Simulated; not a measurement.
Reaction (SMILES): [Li][F] -> [Li][F] as doublet, charge +1 + e-

Wanted: adiabatic ionisation energy (0 K, with zero-point energies), in eV. Conventions: 6-31G* and kin with 6d, 5d where marked; non-relativistic; no spin-orbit coupling; UHF or UKS for open shells. First-principles rows: single points at B3LYP-D3(BJ) geometries, with unscaled harmonic terms from B3LYP/6-31G* at its own minima.

```json
[
 {"species": "[Li][F]", "coefficient": "-1", "E at HF/6-31G*, Eh": "-106.93421", "E at PBE/def2-TZVPD, Eh": "-107.35182", "zero-point energy, kcal/mol": "1.45"},
 {"species": "[Li][F] as doublet, charge +1", "coefficient": "+1", "E at HF/6-31G*, Eh": "-106.61438", "E at PBE/def2-TZVPD, Eh": "-106.93815", "zero-point energy, kcal/mol": "0.47"}
]
```

Measured values: CCCBDB table in ASE, the entry of FLi doubted and unchecked; they hold spin-orbit and core effects.  Value to compare with, the measured value: 11.30 eV. 1 Eh = 27.2114 eV and 1 eV = 23.0605 kcal/mol.

Q: Work the quantity out at each level, and compare with the measured value.

A: 
- HF/6-31G*: the sum of coefficient times E is 0.31983 Eh, or 8.703 eV; the thermal terms add -0.042. Result: 8.66 eV. Its error against the measured value is -2.64 eV.
- PBE/def2-TZVPD: the sum of coefficient times E is 0.41367 Eh, or 11.257 eV; the thermal terms add -0.042. Result: 11.21 eV. Its error against the measured value is -0.09 eV.
